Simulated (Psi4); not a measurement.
# SiH4O2 (Si(OH)2H2) at MP2/cc-pVDZ (density fitting, density fitting for correlation, sweep point 7)

What is the vertical singlet–triplet gap of SiH4O2 (Si(OH)2H2) at MP2/cc-pVDZ (density fitting, density fitting for correlation, sweep point 7)? Input form: a Python script.

The calculation is run with Psi4 1.11.

4 further runs of the same task are left out: 4 set aside as unsound or not needed.

**1. The system as given**

SiH4O2: 7 atoms, total charge 0, spin state singlet. SMILES: `[H][Si]([H])(O)O`. The coordinates come from a GFN2-xTB relaxation. This is one conformer, not always the lowest.

Bond lengths: Si1–O2 1.634 Å, Si1–O4 1.617 Å, O2–H3 0.951 Å, O4–H5 0.954 Å, Si1–H6 1.456 Å, Si1–H7 1.462 Å. Angles: O2–Si1–O4 105.5°, Si1–O2–H3 120.5°, O2–Si1–H6 111.7°, O2–Si1–H7 109.2°, O4–Si1–H6 106.2°, O4–Si1–H7 110.7°, Si1–O4–H5 119.4°, H6–Si1–H7 113.2°.

**2. The energy at MP2/cc-pVDZ (density fitting, density fitting for correlation, sweep point 7)**

Contents of run.py:

```python
import psi4

psi4.set_memory('1600 MB')
psi4.set_num_threads(1)
psi4.core.set_output_file('output.dat', False)

mol = psi4.geometry("""
Si    -0.252250     0.063680    -0.346570
O     -0.197710     0.044490     1.286260
H     -0.995730     0.127050     1.796570
O      1.284180    -0.072860    -0.831830
H      1.933660    -0.433900    -0.234220
H     -0.726770     1.342670    -0.855030
H     -1.045380    -1.071130    -0.815180
symmetry c1
""")

options = {'basis': 'cc-pVDZ', 'puream': True, 'scf_type': 'df', 'num_frozen_docc': 7, 'd_convergence': 1e-10, 'e_convergence': 1e-10}
psi4.set_options(options)

e = psi4.energy('mp2', molecule=mol)
print(f'total energy {e:.8f} hartree = {e * 27.211386:.5f} eV')
```

Started as:

```console
$ python run.py
```

output.dat:

```text
=> Loading Basis Set <=

    Name: CC-PVDZ
    Role: ORBITAL
    Keyword: BASIS

         ---------------------------------------------------------
                                   SCF
                              RHF Reference
                        1 Threads,   1525 MiB Core
         ---------------------------------------------------------

  ==> Geometry <==

    Molecular point group: c1
    Full point group: C1

    Geometry (in Angstrom), charge = 0, multiplicity = 1:

       Center              X                  Y                   Z               Mass
    ------------   -----------------  -----------------  -----------------  -----------------
         SI          -0.400380552347     0.043488626468    -0.306942258958    27.976926534650
         O           -0.345840552347     0.024298626468     1.325887741042    15.994914619570
         H           -1.143860552347     0.106858626468     1.836197741042     1.007825032230
         O            1.136049447653    -0.093051373532    -0.792202258958    15.994914619570
         H            1.785529447653    -0.454091373532    -0.194592258958     1.007825032230
         H           -0.874900552347     1.322478626468    -0.815402258958     1.007825032230
         H           -1.193510552347    -1.091321373532    -0.775552258958     1.007825032230

  Running in c1 symmetry.

  Rotational constants: A =      0.73661  B =      0.26826  C =      0.21175 [cm^-1]
  Rotational constants: A =  22083.10920  B =   8042.10488  C =   6348.24858 [MHz]
  Nuclear repulsion =  122.218765821461602

  Charge       = 0
  Multiplicity = 1
  Electrons    = 34
  Nalpha       = 17
  Nbeta        = 17

  ==> Algorithm <==

  SCF Algorithm Type is DF.
  DIIS enabled.
  MOM disabled.
  Fractional occupation disabled.
  Guess Type is SAD.
  Energy threshold   = 1.00e-10
  Density threshold  = 1.00e-10
  Integral threshold = 1.00e-12

  ==> Primary Basis <==

  Basis Set: CC-PVDZ
    Blend: CC-PVDZ
    Number of shells: 32
    Number of basis functions: 66
    Number of Cartesian functions: 69
    Spherical Harmonics?: true
    Max angular momentum: 2

   => Loading Basis Set <=

    Name: (CC-PVDZ AUX)
    Role: JKFIT
    Keyword: DF_BASIS_SCF

  ==> Integral Setup <==

  DFHelper Memory: AOs need 0.013 GiB; user supplied 1.118 GiB.
  SCF_SUBTYPE=INCORE selected. In-core MEM_DF algorithm will be used.
  Using in-core AOs.

  ==> MemDFJK: Density-Fitted J/K Matrices <==

    J tasked:                   Yes
    K tasked:                   Yes
    wK tasked:                   No
    Memory [MiB]:              1144
    Algorithm:                 Core
    Schwarz Cutoff:           1E-12
    Mask sparsity (%):       0.0000
    Fitting Condition:        1E-10

   => Auxiliary Basis Set <=

  Basis Set: (CC-PVDZ AUX)
    Blend: CC-PVDZ-JKFIT
    Number of shells: 120
    Number of basis functions: 344
    Number of Cartesian functions: 392
    Spherical Harmonics?: true
    Max angular momentum: 3

  Minimum eigenvalue in the overlap matrix is 1.7079157433E-02.
  Reciprocal condition number of the overlap matrix is 4.2225056018E-03.
    Using symmetric orthogonalization.

  ==> Pre-Iterations <==

  SCF Guess: Superposition of Atomic Densities via on-the-fly atomic UHF (no occupation information).

   -------------------------
    Irrep   Nso     Nmo
   -------------------------
     A         66      66
   -------------------------
    Total      66      66
   -------------------------

  ==> Iterations <==

                           Total Energy        Delta E     RMS |[F,P]|

   @DF-RHF iter SAD:  -440.24308800979344   -4.40243e+02   0.00000e+00
   @DF-RHF iter   1:  -440.93629200843418   -6.93204e-01   8.47780e-03 ADIIS/DIIS
   @DF-RHF iter   2:  -441.02663492997817   -9.03429e-02   5.16577e-03 ADIIS/DIIS
   @DF-RHF iter   3:  -441.06741890799242   -4.07840e-02   5.00828e-04 ADIIS/DIIS
   @DF-RHF iter   4:  -441.06822106514994   -8.02157e-04   7.93267e-05 DIIS
   @DF-RHF iter   5:  -441.06824478871897   -2.37236e-05   1.85583e-05 DIIS
   @DF-RHF iter   6:  -441.06824640487889   -1.61616e-06   5.73676e-06 DIIS
   @DF-RHF iter   7:  -441.06824650884130   -1.03962e-07   2.10044e-06 DIIS
   @DF-RHF iter   8:  -441.06824652438394   -1.55426e-08   4.68925e-07 DIIS
   @DF-RHF iter   9:  -441.06824652552939   -1.14545e-09   1.01608e-07 DIIS
   @DF-RHF iter  10:  -441.06824652559635   -6.69615e-11   2.08696e-08 DIIS
   @DF-RHF iter  11:  -441.06824652559897   -2.61480e-12   3.92406e-09 DIIS
   @DF-RHF iter  12:  -441.06824652559902   -5.68434e-14   6.94131e-10 DIIS
   @DF-RHF iter  13:  -441.06824652559874    2.84217e-13   1.78045e-10 DIIS
   @DF-RHF iter  14:  -441.06824652559914   -3.97904e-13   4.70829e-11 DIIS
  Energy and wave function converged.

  ==> Post-Iterations <==

    Orbital Energies [Eh]
    ---------------------

    Doubly Occupied:

       1A    -68.821584     2A    -20.557223     3A    -20.549218
       4A     -6.165605     5A     -4.273687     6A     -4.272460
       7A     -4.270812     8A     -1.359351     9A     -1.330638
      10A     -0.777715    11A     -0.708958    12A     -0.617827
      13A     -0.578413    14A     -0.543303    15A     -0.518843
      16A     -0.509574    17A     -0.440559

    Virtual:

      18A      0.167655    19A      0.184058    20A      0.212057
      21A      0.243383    22A      0.284636    23A      0.290848
      24A      0.410131    25A      0.459919    26A      0.537296
      27A      0.560916    28A      0.595727    29A      0.604354
      30A      0.614050    31A      0.704214    32A      0.875754
      33A      0.915347    34A      0.991652    35A      1.083795
      36A      1.123332    37A      1.257918    38A      1.285544
      39A      1.343835    40A      1.363757    41A      1.409671
      42A      1.485089    43A      1.542881    44A      1.576336
      45A      1.666915    46A      1.690328    47A      1.725165
      48A      1.765874    49A      1.815329    50A      1.904229
      51A      2.121637    52A      2.137324    53A      2.276458
      54A      2.302411    55A      2.482060    56A      2.490679
      57A      3.053191    58A      3.095916    59A      3.159391
      60A      3.228368    61A      3.303966    62A      3.317552
      63A      3.474252    64A      3.501154    65A      4.041643
      66A      4.060029

    Final Occupation by Irrep:
              A
    DOCC [    17 ]
    NA   [    17 ]
    NB   [    17 ]

  @DF-RHF Final Energy:  -441.06824652559914

   => Energetics <=

    Nuclear Repulsion Energy =            122.2187658214616022
    One-Electron Energy =                -853.9824891538222573
    Two-Electron Energy =                 290.6954768067615191
    Total Energy =                       -441.0682465255991360

Computation Completed

Properties will be evaluated at   0.000000,   0.000000,   0.000000 [a0]

Properties computed using the SCF density matrix

 Multipole Moments:

 ------------------------------------------------------------------------------------
     Multipole            Electronic (a.u.)      Nuclear  (a.u.)        Total (a.u.)
 ------------------------------------------------------------------------------------

 L = 1.  Multiply by 2.5417464519 to convert [e a0] to [Debye]
 Dipole X            :          0.8828907           -1.3424591           -0.4595684
 Dipole Y            :         -0.0470244           -0.1081995           -0.1552239
 Dipole Z            :          0.4859988            0.0433564            0.5293551
 Magnitude           :                                                    0.7179933

 ------------------------------------------------------------------------------------

	total time  =          1 seconds =       0.02 minutes

  //>>>>>>>>>>>>>>>>>>>>>>>>>>>>>>>>>>>//
  //               DFMP2               //
  //<<<<<<<<<<<<<<<<<<<<<<<<<<<<<<<<<<<//

   => Loading Basis Set <=

    Name: (CC-PVDZ AUX)
    Role: RIFIT
    Keyword: DF_BASIS_MP2

	 --------------------------------------------------------
	                          DF-MP2
	      2nd-Order Density-Fitted Moller-Plesset Theory
	              RMP2 Wavefunction,   1 Threads

	 --------------------------------------------------------

   => Auxiliary Basis Set <=

  Basis Set: (CC-PVDZ AUX)
    Blend: CC-PVDZ-RI
    Number of shells: 84
    Number of basis functions: 244
    Number of Cartesian functions: 282
    Spherical Harmonics?: true
    Max angular momentum: 3

	 --------------------------------------------------------
	                 NBF =    66, NAUX =   244
	 --------------------------------------------------------
	   CLASS    FOCC     OCC    AOCC    AVIR     VIR    FVIR
	   PAIRS       7      17      10      49      49       0
	 --------------------------------------------------------

	-----------------------------------------------------------
	 ==================> DF-MP2 Energies <====================
	-----------------------------------------------------------
	 Reference Energy          =    -441.0682465255991360 [Eh]
	 Singles Energy            =      -0.0000000000000000 [Eh]
	 Same-Spin Energy          =      -0.1173948607764307 [Eh]
	 Opposite-Spin Energy      =      -0.3573935411101220 [Eh]
	 Correlation Energy        =      -0.4747884018865527 [Eh]
	 Total Energy              =    -441.5430349274856781 [Eh]
	-----------------------------------------------------------
	 ================> DF-SCS-MP2 Energies <==================
	-----------------------------------------------------------
	 SCS Same-Spin Scale       =       0.3333333333333333 [-]
	 SCS Opposite-Spin Scale   =       1.2000000000000000 [-]
	 SCS Same-Spin Energy      =      -0.0391316202588102 [Eh]
	 SCS Opposite-Spin Energy  =      -0.4288722493321464 [Eh]
	 SCS Correlation Energy    =      -0.4680038695909566 [Eh]
	 SCS Total Energy          =    -441.5362503951901090 [Eh]
	-----------------------------------------------------------

	total time  =          0 seconds =       0.00 minutes
```

The script printed:

```text
total energy -441.54303493 hartree = -12014.99796 eV
```

Run time: 1.9 s. Hardware: 1 thread of Intel Xeon Platinum 8375C at 2.90GHz (Ice Lake), shared host; peak memory 0.26 GiB.

(Continued in part 2 of 2.)
